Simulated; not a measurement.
Job for the program: FCI/cc-pVDZ on NH, 2S+1 = 3, a point of a bond scan (R = 4.168 Å).

Input:
```yaml
crystal:
  periodic: [false, false, false]
  atoms:
    - {symbol: N, position_ang: [-0.00000000, -0.00000000, -0.13023578]}
    - {symbol: H, position_ang: [0.00000000, 0.00000000, 4.03730926]}
basis:
  gaussian:
    orbitals: cc-pVDZ
magnetization: {spin_polarized: false, initial_magnetization: 2}
correlation: {method: fci, electrons: outside_noble_gas}
```

It printed:

```
WARN dft: RAYON_NUM_THREADS=1 ignored (pool sized by the plan → 1); use --threads N
Functional definition: HF
integrals: 0.00 GiB planned
270 factors; integrals over basis functions are off by at most 1.8e-7 eV
mean field: 0.04 GiB planned
mean field evaluation 1: about -1481.1001 eV, gradient 1.8e1 eV
mean field evaluation 2: about -1481.1001 eV, gradient 1.8e1 eV
mean field evaluation 4: about -1483.4416 eV, gradient 2.0e1 eV
mean field evaluation 8: about -1489.7294 eV, gradient 2.8e0 eV
mean field evaluation 16: about -1489.7565 eV, gradient 5.1e-7 eV
mean field evaluation 32: about -1489.7553 eV, gradient 1.5e-4 eV
mean field evaluation 64: about -1489.7561 eV, gradient 1.2e-2 eV
mean field evaluation 96: about -1489.7553 eV, gradient 9.6e-4 eV
mean field evaluation 128: about -1489.7533 eV, gradient 1.8e0 eV
mean field evaluation 160: about -1489.7565 eV, gradient 2.2e-1 eV
mean field evaluation 192: about -1484.3121 eV, gradient 9.8e0 eV
mean field evaluation 224: about -1489.7565 eV, gradient 1.1e-6 eV
mean field -1489.75650301 eV, -54.7475416922 hartree, gradient 1.1e-6 eV, S^2 2.000000; 17 other end points of the search recorded, 0 dependent functions left out
determinant -1489.75650301 eV, -54.7475416922 hartree, with singles and doubles -1492.93508884 eV, -54.8643525672 hartree
determinant -1489.75555868 eV, -54.7475069890 hartree, with singles and doubles -1492.93776638 eV, -54.8644509648 hartree
determinant -1489.75531102 eV, -54.7474978874 hartree, with singles and doubles -1492.93857074 eV, -54.8644805245 hartree
determinant -1489.75650301 eV, -54.7475416922 hartree, with singles and doubles -1492.94345217 eV, -54.8646599140 hartree
determinant -1489.75555868 eV, -54.7475069890 hartree, with singles and doubles -1492.94264820 eV, -54.8646303683 hartree
determinant -1489.75531102 eV, -54.7474978874 hartree, with singles and doubles -1492.94235939 eV, -54.8646197549 hartree
unrestricted determinant -1493.64423976 eV, -54.8904133828 hartree, S^2 3.0039
1 core orbitals not correlated
reference -1489.75650301 eV, -54.7475416922 hartree; 4, 2 occupied and 14, 16 virtual orbitals, 270 factors
configuration interaction: 0.07 GiB planned
state -1496.02384273 eV, -54.9778621790 hartree
Total energy: -1496.02384273 eV, -54.9778621790 hartree
```

The calculation finished and met its thresholds.

Cost: about 1.8 core-seconds (a rough figure).
